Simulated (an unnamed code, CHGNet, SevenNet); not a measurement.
**TlBiS₂ (R-3m, No. 166): properties by level of theory**

```
level (code)     lattice parameter a (Å)  c axis length (Å)
---------------  -----------------------  -----------------
CHGNet 0.3.0                       4.149             22.509
SevenNet-0                         4.148             22.529
SevenNet-l3i5                      4.154             22.357
PBEsol (unnamed code)                    4.085             21.711
```

Caveats: the unnamed code's density-functional and Hartree–Fock values are scalar-relativistic unless marked +SOC, with PAW data made under PBE.

The unnamed code is a quantum-chemistry and plane-wave program.
